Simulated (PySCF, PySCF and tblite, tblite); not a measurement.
# C₅H₁₀O: conformers and averaged spectra, part 3 of 4

PySCF and tblite. Atoms count from 0. Earlier steps stand in the parts before.

## 13. Couplings, conformer 2: B3LYP/6-31G*+pcJ-1

The job: settings as JSON, then the geometry in Å.

```
{"job": {"xc": "B3LYP", "basis": {"default": "6-31G*", "H": "pcJ-1"}, "nuclei": ["H", "F", "P", "Si", "B"], "kind": "j"}, "charge": 0, "multiplicity": 1}
C     -1.803552     0.758185    -0.689713
C     -1.441388    -0.475670     0.127436
C     -0.049294    -0.352019     0.744833
C      1.061483    -0.481063    -0.278375
C      2.378924     0.110142     0.162530
O      0.916813    -1.017693    -1.346065
H     -1.093113     0.893322    -1.501403
H     -1.793513     1.650470    -0.066011
H     -2.796606     0.651205    -1.119029
H     -1.458807    -1.354425    -0.518973
H     -2.177522    -0.619388     0.921008
H      0.106428    -1.158229     1.468403
H      0.054054     0.594000     1.279614
H      2.592016    -0.150573     1.195910
H      2.314678     1.194917     0.092242
H      3.181798    -0.234238    -0.483816
```

What it wrote:

```text
coarse grid: 12720 points
cycle   1  E = -271.6770757721  dE =  5.929e-01  |g| = 8.749e-01  |ddm| = 3.232e+00
cycle   2  E = -271.1880168453  dE =  4.891e-01  |g| = 1.773e+00  |ddm| = 2.632e+00
cycle   3  E = -271.8302825561  dE = -6.423e-01  |g| = 2.407e-01  |ddm| = 2.064e+00
cycle   4  E = -271.8437820553  dE = -1.350e-02  |g| = 6.305e-02  |ddm| = 2.513e-01
cycle   5  E = -271.8446954226  dE = -9.134e-04  |g| = 1.148e-02  |ddm| = 5.624e-02
cycle   6  E = -271.8447241133  dE = -2.869e-05  |g| = 4.021e-03  |ddm| = 1.306e-02
cycle   7  E = -271.8447277512  dE = -3.638e-06  |g| = 9.371e-04  |ddm| = 4.341e-03
final grid: 120968 points
cycle   8  E = -271.7958337885  dE = -3.971e-05  |g| = 7.775e-03  |ddm| = 2.450e-02
cycle   9  E = -271.7958150820  dE =  1.871e-05  |g| = 1.217e-02  |ddm| = 1.513e-02
cycle  10  E = -271.7958472368  dE = -3.215e-05  |g| = 2.771e-03  |ddm| = 1.062e-02
cycle  11  E = -271.7958487586  dE = -1.522e-06  |g| = 1.558e-04  |ddm| = 2.325e-03
cycle  12  E = -271.7958487631  dE = -4.459e-09  |g| = 8.190e-05  |ddm| = 2.313e-04
cycle  13  E = -271.7958487647  dE = -1.659e-09  |g| = 1.646e-05  |ddm| = 8.956e-05
cycle  14  E = -271.7958487648  dE = -6.685e-11  |g| = 3.010e-06  |ddm| = 1.822e-05
converged SCF energy = -271.7958487648

Indirect spin-spin couplings (Hz)
  i      j    bonds     total        FC       PSO       DSO        SD
  6 H    7 H    2    -12.824   -12.355     2.035    -2.504         -
  6 H    8 H    2    -14.379   -13.886     2.090    -2.583         -
  6 H    9 H    3      4.211     4.268     0.200    -0.256         -
  6 H   10 H    3     14.857    15.779     1.906    -2.827         -
  6 H   11 H    4     -0.915    -0.378     1.172    -1.709         -
  6 H   12 H    4     -0.295    -0.219     0.142    -0.218         -
  6 H   13 H    6     -0.259    -0.015     0.535    -0.780         -
  7 H    8 H    2    -13.808   -13.288     2.172    -2.693         -
  7 H    9 H    3     13.972    14.882     1.898    -2.808         -
  7 H   10 H    3      3.831     3.978     0.408    -0.555         -
  7 H   11 H    4     -0.570    -0.155     0.961    -1.375         -
  7 H   12 H    4      0.193    -0.278    -1.064     1.535         -
  7 H   15 H    6     -0.237     0.012     0.577    -0.825         -
  8 H    9 H    3      3.474     3.577     0.313    -0.416         -
  8 H   10 H    3      3.815     3.957     0.372    -0.515         -
  8 H   11 H    4      1.445     1.918     1.225    -1.697         -
  8 H   12 H    4     -0.510    -0.052     1.036    -1.495         -
  8 H   13 H    6     -0.271     0.037     0.748    -1.056         -
  8 H   14 H    6     -0.218     0.010     0.520    -0.748         -
  8 H   15 H    6     -0.274     0.029     0.709    -1.012         -
  9 H   10 H    2    -13.603   -13.256     1.848    -2.195         -
  9 H   11 H    3      1.939     2.030     0.374    -0.465         -
  9 H   12 H    3     12.423    13.285     1.845    -2.707         -
  9 H   13 H    5     -0.339    -0.033     0.702    -1.009         -
  9 H   14 H    5     -0.235     0.116     0.759    -1.110         -
  9 H   15 H    5     -0.418    -0.083     0.717    -1.052         -
 10 H   11 H    3      6.054     6.002     0.020     0.032         -
 10 H   12 H    3      1.642     1.799     0.453    -0.610         -
 10 H   13 H    5     -0.239    -0.029     0.603    -0.813         -
 10 H   14 H    5     -0.294    -0.014     0.709    -0.989         -
 11 H   12 H    2    -18.394   -18.215     1.774    -1.953         -
 11 H   13 H    4      0.958     0.651    -0.648     0.955         -
 11 H   14 H    4      0.412     0.779     0.925    -1.292         -
 11 H   15 H    4     -0.623    -0.221     0.896    -1.298         -
 12 H   13 H    4     -0.209    -0.491    -0.508     0.791         -
 12 H   14 H    4      1.130     0.765    -0.794     1.159         -
 12 H   15 H    4      1.283     1.771     1.112    -1.599         -
 13 H   14 H    2    -18.831   -18.440     2.182    -2.573         -
 13 H   15 H    2    -11.599   -11.038     2.214    -2.775         -
 14 H   15 H    2    -15.912   -15.445     2.163    -2.631         -
```

Wall time 27 s (1 thread of Intel Xeon 6975P-C, shared host).

This run: HOMO -6.71 eV, LUMO -0.30 eV; dipole 2.54 D.

## 14. Couplings, conformer 3: B3LYP/6-31G*+pcJ-1

The job: settings as JSON, then the geometry in Å.

```
{"job": {"xc": "B3LYP", "basis": {"default": "6-31G*", "H": "pcJ-1"}, "nuclei": ["H", "F", "P", "Si", "B"], "kind": "j"}, "charge": 0, "multiplicity": 1}
C     -2.301885     0.470577    -0.078110
C     -0.961133    -0.111042     0.350667
C      0.021202    -0.178944    -0.826828
C      1.316277    -0.812774    -0.366288
C      2.358976     0.161637     0.119114
O      1.487905    -2.005034    -0.369815
H     -2.981944     0.516138     0.768977
H     -2.756321    -0.145550    -0.850356
H     -2.175366     1.476779    -0.472175
H     -1.106468    -1.117591     0.747156
H     -0.535349     0.504072     1.146884
H      0.201034     0.824795    -1.213356
H     -0.416115    -0.797391    -1.612495
H      2.752907     0.708260    -0.736247
H      3.173345    -0.365730     0.608417
H      1.915336     0.880742     0.803184
```

What it wrote:

```text
coarse grid: 12720 points
cycle   1  E = -271.6758313744  dE =  5.873e-01  |g| = 8.744e-01  |ddm| = 3.227e+00
cycle   2  E = -271.2013916832  dE =  4.744e-01  |g| = 1.758e+00  |ddm| = 2.513e+00
cycle   3  E = -271.8273764489  dE = -6.260e-01  |g| = 2.420e-01  |ddm| = 1.948e+00
cycle   4  E = -271.8411549435  dE = -1.378e-02  |g| = 6.331e-02  |ddm| = 2.524e-01
cycle   5  E = -271.8420660571  dE = -9.111e-04  |g| = 1.377e-02  |ddm| = 5.692e-02
cycle   6  E = -271.8421087591  dE = -4.270e-05  |g| = 4.324e-03  |ddm| = 1.464e-02
cycle   7  E = -271.8421130012  dE = -4.242e-06  |g| = 8.983e-04  |ddm| = 4.644e-03
final grid: 120968 points
cycle   8  E = -271.7940653175  dE = -3.738e-05  |g| = 7.879e-03  |ddm| = 2.267e-02
cycle   9  E = -271.7940442934  dE =  2.102e-05  |g| = 1.265e-02  |ddm| = 1.560e-02
cycle  10  E = -271.7940791974  dE = -3.490e-05  |g| = 2.802e-03  |ddm| = 1.090e-02
cycle  11  E = -271.7940807515  dE = -1.554e-06  |g| = 1.789e-04  |ddm| = 2.258e-03
cycle  12  E = -271.7940807570  dE = -5.560e-09  |g| = 1.027e-04  |ddm| = 2.833e-04
cycle  13  E = -271.7940807597  dE = -2.677e-09  |g| = 1.538e-05  |ddm| = 1.072e-04
cycle  14  E = -271.7940807598  dE = -5.707e-11  |g| = 3.518e-06  |ddm| = 1.742e-05
converged SCF energy = -271.7940807598

Indirect spin-spin couplings (Hz)
  i      j    bonds     total        FC       PSO       DSO        SD
  6 H    7 H    2    -14.030   -13.472     2.214    -2.772         -
  6 H    8 H    2    -13.933   -13.379     2.215    -2.770         -
  6 H    9 H    3      3.468     3.603     0.359    -0.494         -
  6 H   10 H    3      3.709     3.828     0.324    -0.443         -
  6 H   11 H    4     -0.596    -0.143     1.024    -1.477         -
  6 H   12 H    4     -0.495    -0.042     1.031    -1.484         -
  6 H   13 H    6     -0.255    -0.018     0.612    -0.848         -
  7 H    8 H    2    -13.349   -12.819     2.153    -2.682         -
  7 H    9 H    3      4.177     4.292     0.352    -0.468         -
  7 H   10 H    3     14.236    15.173     1.914    -2.851         -
  7 H   11 H    4     -0.419    -0.263     0.366    -0.522         -
  7 H   13 H    6     -0.197     0.003     0.528    -0.728         -
  7 H   14 H    6     -0.220     0.060     0.688    -0.967         -
  7 H   15 H    6     -0.169     0.038     0.547    -0.753         -
  8 H    9 H    3     14.554    15.490     1.919    -2.855         -
  8 H   10 H    3      3.940     4.069     0.371    -0.499         -
  8 H   12 H    4     -0.384    -0.250     0.318    -0.453         -
  8 H   14 H    6     -0.242    -0.006     0.588    -0.824         -
  9 H   10 H    2    -13.159   -12.850     1.739    -2.048         -
  9 H   11 H    3     13.267    14.136     1.853    -2.723         -
  9 H   12 H    3      4.216     4.200     0.222    -0.205         -
  9 H   13 H    5     -0.388     0.009     0.925    -1.321         -
  9 H   14 H    5     -0.256    -0.019     0.524    -0.761         -
 10 H   11 H    3      4.070     4.066     0.222    -0.218         -
 10 H   12 H    3     13.543    14.415     1.850    -2.721         -
 10 H   14 H    5     -0.179    -0.047     0.307    -0.439         -
 10 H   15 H    5      0.644    -0.059    -1.686     2.389         -
 11 H   12 H    2    -10.004    -9.711     1.787    -2.080         -
 11 H   13 H    4      1.243     0.861    -0.815     1.197         -
 11 H   14 H    4      1.295     1.774     1.121    -1.600         -
 12 H   13 H    4     -0.898    -0.595     0.692    -0.995         -
 12 H   14 H    4      1.334     1.905     1.243    -1.815         -
 12 H   15 H    4      0.561     1.093     1.168    -1.701         -
 13 H   14 H    2    -15.037   -14.552     2.179    -2.664         -
 13 H   15 H    2    -19.217   -18.851     2.146    -2.513         -
 14 H   15 H    2    -11.953   -11.418     2.171    -2.706         -
```

It took 25 s on 1 thread of Intel Xeon 6975P-C, shared host.

Key values: HOMO -6.57 eV, LUMO -0.26 eV; dipole 2.73 D.

## 15. Couplings, conformer 4: B3LYP/6-31G*+pcJ-1

The job: settings as JSON, then the geometry in Å.

```
{"job": {"xc": "B3LYP", "basis": {"default": "6-31G*", "H": "pcJ-1"}, "nuclei": ["H", "F", "P", "Si", "B"], "kind": "j"}, "charge": 0, "multiplicity": 1}
C     -1.800680     0.077299     0.546054
C     -0.957305     0.379388    -0.686604
C      0.126772    -0.680801    -0.901495
C      1.129274    -0.748414     0.231925
C      1.862598     0.536745     0.528414
O      1.333758    -1.762895     0.848838
H     -2.565245     0.838937     0.681495
H     -1.182397     0.045001     1.440458
H     -2.291239    -0.887624     0.442211
H     -0.499958     1.365584    -0.591022
H     -1.602279     0.399945    -1.567885
H      0.675937    -0.457432    -1.819748
H     -0.336103    -1.663837    -1.007645
H      2.110161     1.067598    -0.386558
H      2.765599     0.323518     1.094743
H      1.223511     1.175934     1.135408
```

What it wrote:

```text
coarse grid: 12720 points
cycle   1  E = -271.6745855668  dE =  5.911e-01  |g| = 8.752e-01  |ddm| = 3.227e+00
cycle   2  E = -271.2071834027  dE =  4.674e-01  |g| = 1.748e+00  |ddm| = 2.583e+00
cycle   3  E = -271.8265490639  dE = -6.194e-01  |g| = 2.438e-01  |ddm| = 2.015e+00
cycle   4  E = -271.8404237898  dE = -1.387e-02  |g| = 6.495e-02  |ddm| = 2.555e-01
cycle   5  E = -271.8413924432  dE = -9.687e-04  |g| = 1.245e-02  |ddm| = 5.938e-02
cycle   6  E = -271.8414263193  dE = -3.388e-05  |g| = 4.186e-03  |ddm| = 1.330e-02
cycle   7  E = -271.8414302269  dE = -3.908e-06  |g| = 1.002e-03  |ddm| = 4.572e-03
final grid: 120968 points
cycle   8  E = -271.7931650334  dE = -4.817e-05  |g| = 7.690e-03  |ddm| = 2.777e-02
cycle   9  E = -271.7931481247  dE =  1.691e-05  |g| = 1.168e-02  |ddm| = 1.488e-02
cycle  10  E = -271.7931783704  dE = -3.025e-05  |g| = 2.830e-03  |ddm| = 1.027e-02
cycle  11  E = -271.7931799304  dE = -1.560e-06  |g| = 1.998e-04  |ddm| = 2.330e-03
cycle  12  E = -271.7931799385  dE = -8.133e-09  |g| = 8.510e-05  |ddm| = 2.902e-04
cycle  13  E = -271.7931799403  dE = -1.741e-09  |g| = 2.308e-05  |ddm| = 9.930e-05
cycle  14  E = -271.7931799404  dE = -1.370e-10  |g| = 3.829e-06  |ddm| = 2.378e-05
converged SCF energy = -271.7931799404

Indirect spin-spin couplings (Hz)
  i      j    bonds     total        FC       PSO       DSO        SD
  6 H    7 H    2    -13.735   -13.242     2.097    -2.590         -
  6 H    8 H    2    -14.030   -13.498     2.163    -2.695         -
  6 H    9 H    3      3.627     3.736     0.295    -0.404         -
  6 H   10 H    3      3.536     3.689     0.385    -0.538         -
  6 H   11 H    4      1.379     1.845     1.235    -1.702         -
  6 H   12 H    4     -0.614    -0.166     1.036    -1.484         -
  6 H   13 H    6     -0.224    -0.003     0.566    -0.788         -
  6 H   14 H    6     -0.306    -0.005     0.724    -1.025         -
  7 H    8 H    2    -13.985   -13.547     1.975    -2.413         -
  7 H    9 H    3      3.754     3.863     0.291    -0.399         -
  7 H   10 H    3     15.259    16.178     1.898    -2.817         -
  7 H   11 H    4     -0.890    -0.378     1.140    -1.652         -
  7 H   12 H    4     -0.363    -0.231     0.305    -0.437         -
  7 H   15 H    6      0.566    -0.035    -1.512     2.113         -
  8 H    9 H    3     14.405    15.321     1.893    -2.809         -
  8 H   10 H    3      4.305     4.430     0.356    -0.480         -
  8 H   11 H    4     -0.729    -0.282     1.031    -1.479         -
  8 H   12 H    4      0.178    -0.279    -1.006     1.462         -
  8 H   13 H    6     -0.176     0.150     0.808    -1.135         -
  8 H   14 H    6     -0.339    -0.008     0.769    -1.100         -
  8 H   15 H    6     -0.197     0.016     0.472    -0.685         -
  9 H   10 H    2    -14.095   -13.778     1.818    -2.135         -
  9 H   11 H    3      3.368     3.376     0.236    -0.243         -
  9 H   12 H    3     13.805    14.669     1.842    -2.705         -
  9 H   13 H    5      0.473    -0.028    -1.110     1.611         -
  9 H   14 H    5     -0.161     0.118     0.709    -0.987         -
  9 H   15 H    5      0.815     0.169    -1.500     2.146         -
 10 H   11 H    3      5.465     5.468     0.161    -0.164         -
 10 H   12 H    3      3.608     3.657     0.251    -0.299         -
 10 H   13 H    5     -0.303    -0.126     0.487    -0.664         -
 10 H   14 H    5     -0.482    -0.040     1.062    -1.504         -
 10 H   15 H    5      0.306     0.608     0.740    -1.042         -
 11 H   12 H    2    -13.696   -13.430     1.772    -2.038         -
 11 H   13 H    4      1.304     0.853    -1.012     1.463         -
 11 H   14 H    4     -0.723    -0.350     0.858    -1.231         -
 11 H   15 H    4     -0.322     0.005     0.798    -1.125         -
 12 H   13 H    4      0.299     0.783     1.093    -1.577         -
 12 H   14 H    4      1.213     1.784     1.225    -1.797         -
 12 H   15 H    4     -0.833    -0.313     1.092    -1.612         -
 13 H   14 H    2    -11.336   -10.797     2.168    -2.707         -
 13 H   15 H    2    -18.058   -17.693     2.070    -2.435         -
 14 H   15 H    2    -17.400   -16.994     2.067    -2.473         -
```

It took 24 s on 1 thread of Intel Xeon 6975P-C, shared host.

This run: HOMO -6.57 eV, LUMO -0.32 eV; dipole 2.82 D.

## 16. Excited states, conformer 1: CAM-B3LYP/def2-SVPD in chloroform

The job: settings as JSON, then the geometry in Å.

```
{"job": {"xc": "CAM-B3LYP", "basis": "def2-SVPD", "nstates": 6, "ntriplets": 0, "solvent": "chloroform", "kind": "uv"}, "charge": 0, "multiplicity": 1}
C      2.423061     0.405171     0.198898
C      1.219864    -0.259741    -0.456007
C     -0.087145     0.140994     0.222504
C     -1.296421    -0.519095    -0.404985
C     -2.619055    -0.046742     0.151923
O     -1.217921    -1.344456    -1.277711
H      2.342804     1.488923     0.139659
H      3.341034     0.102825    -0.298823
H      2.494012     0.123965     1.247822
H      1.323437    -1.345021    -0.409515
H      1.171518     0.016717    -1.510731
H     -0.222280     1.224827     0.183452
H     -0.061688    -0.141793     1.278702
H     -3.422411    -0.691753    -0.193352
H     -2.808135     0.966559    -0.198074
H     -2.595753    -0.031227     1.238340
```

What it wrote:

```text
coarse grid: 12720 points
cycle   1  E = -271.2736169719  dE =  7.102e-01  |g| = 7.776e-01  |ddm| = 5.516e+00
cycle   2  E = -271.1158414648  dE =  1.578e-01  |g| = 1.243e+00  |ddm| = 1.937e+00
cycle   3  E = -271.3988764652  dE = -2.830e-01  |g| = 7.935e-02  |ddm| = 1.221e+00
cycle   4  E = -271.4002317096  dE = -1.355e-03  |g| = 3.597e-02  |ddm| = 1.763e-01
cycle   5  E = -271.4005453669  dE = -3.137e-04  |g| = 5.082e-03  |ddm| = 6.202e-02
cycle   6  E = -271.4005524835  dE = -7.117e-06  |g| = 2.003e-03  |ddm| = 1.326e-02
final grid: 120968 points
cycle   7  E = -271.4603575163  dE = -3.603e-05  |g| = 4.891e-03  |ddm| = 8.460e-02
cycle   8  E = -271.4603555311  dE =  1.985e-06  |g| = 6.135e-03  |ddm| = 1.602e-02
cycle   9  E = -271.4603629174  dE = -7.386e-06  |g| = 8.819e-04  |ddm| = 6.583e-03
cycle  10  E = -271.4603630713  dE = -1.539e-07  |g| = 1.815e-04  |ddm| = 1.160e-03
cycle  11  E = -271.4603630794  dE = -8.105e-09  |g| = 3.100e-05  |ddm| = 4.207e-04
cycle  12  E = -271.4603630797  dE = -2.756e-10  |g| = 1.075e-05  |ddm| = 7.134e-05
converged SCF energy = -271.4603630797

Static polarisability (au): isotropic 77.395, principal 65.355 81.408 85.421

Singlet excitations
state   eV       nm        f      main configurations
  1   4.6503    266.6   0.00007   H->L 0.96
  2   7.1105    174.4   0.03557   H->L+1 0.85
  3   8.1270    152.6   0.00638   H->L+3 0.51, H->L+2 0.33
  4   8.1507    152.1   0.00113   H-2->L 0.65, H-3->L 0.16
  5   8.3070    149.3   0.02569   H->L+2 0.36, H->L+3 0.22, H->L+4 0.13
  6   8.4830    146.2   0.04827   H-1->L 0.85
```

It took 26 s on 1 thread of Intel Xeon 6975P-C, shared host.

Key values: HOMO -8.78 eV, LUMO 0.84 eV; dipole 3.69 D; S1 4.65 eV.

## 17. Excited states, conformer 2: CAM-B3LYP/def2-SVPD in chloroform

The job: settings as JSON, then the geometry in Å.

```
{"job": {"xc": "CAM-B3LYP", "basis": "def2-SVPD", "nstates": 6, "ntriplets": 0, "solvent": "chloroform", "kind": "uv"}, "charge": 0, "multiplicity": 1}
C     -1.803552     0.758185    -0.689713
C     -1.441388    -0.475670     0.127436
C     -0.049294    -0.352019     0.744833
C      1.061483    -0.481063    -0.278375
C      2.378924     0.110142     0.162530
O      0.916813    -1.017693    -1.346065
H     -1.093113     0.893322    -1.501403
H     -1.793513     1.650470    -0.066011
H     -2.796606     0.651205    -1.119029
H     -1.458807    -1.354425    -0.518973
H     -2.177522    -0.619388     0.921008
H      0.106428    -1.158229     1.468403
H      0.054054     0.594000     1.279614
H      2.592016    -0.150573     1.195910
H      2.314678     1.194917     0.092242
H      3.181798    -0.234238    -0.483816
```

What it wrote:

```text
coarse grid: 12720 points
cycle   1  E = -271.2725716902  dE =  7.125e-01  |g| = 7.779e-01  |ddm| = 5.501e+00
cycle   2  E = -271.1139015046  dE =  1.587e-01  |g| = 1.245e+00  |ddm| = 1.900e+00
cycle   3  E = -271.3977650265  dE = -2.839e-01  |g| = 8.136e-02  |ddm| = 1.209e+00
cycle   4  E = -271.3991888942  dE = -1.424e-03  |g| = 3.642e-02  |ddm| = 1.731e-01
cycle   5  E = -271.3995117912  dE = -3.229e-04  |g| = 4.835e-03  |ddm| = 5.878e-02
cycle   6  E = -271.3995185128  dE = -6.722e-06  |g| = 1.879e-03  |ddm| = 1.339e-02
final grid: 120968 points
cycle   7  E = -271.4595910313  dE = -3.736e-05  |g| = 4.619e-03  |ddm| = 8.182e-02
cycle   8  E = -271.4595895282  dE =  1.503e-06  |g| = 5.659e-03  |ddm| = 1.503e-02
cycle   9  E = -271.4595959508  dE = -6.423e-06  |g| = 8.678e-04  |ddm| = 6.026e-03
cycle  10  E = -271.4595960956  dE = -1.448e-07  |g| = 1.847e-04  |ddm| = 1.093e-03
cycle  11  E = -271.4595961034  dE = -7.769e-09  |g| = 2.949e-05  |ddm| = 3.988e-04
cycle  12  E = -271.4595961036  dE = -2.412e-10  |g| = 1.033e-05  |ddm| = 6.759e-05
converged SCF energy = -271.4595961036

Static polarisability (au): isotropic 77.095, principal 69.179 78.984 83.122

Singlet excitations
state   eV       nm        f      main configurations
  1   4.6360    267.4   0.00004   H->L 0.95
  2   7.1670    173.0   0.03572   H->L+1 0.87
  3   8.0859    153.3   0.01006   H-1->L 0.30, H-3->L 0.26, H-2->L 0.23
  4   8.1744    151.7   0.00826   H->L+2 0.50, H->L+4 0.29, H-3->L 0.09
  5   8.3314    148.8   0.02744   H->L+3 0.29, H-1->L 0.23, H->L+4 0.15
  6   8.3643    148.2   0.03226   H-1->L 0.30, H-3->L 0.22, H->L+4 0.20
```

Wall time 27 s (1 thread of Intel Xeon 6975P-C, shared host); peak memory 1.1 GiB.

In short: HOMO -8.78 eV, LUMO 0.79 eV; dipole 3.68 D; S1 4.64 eV.

[end of part 3 of 4]
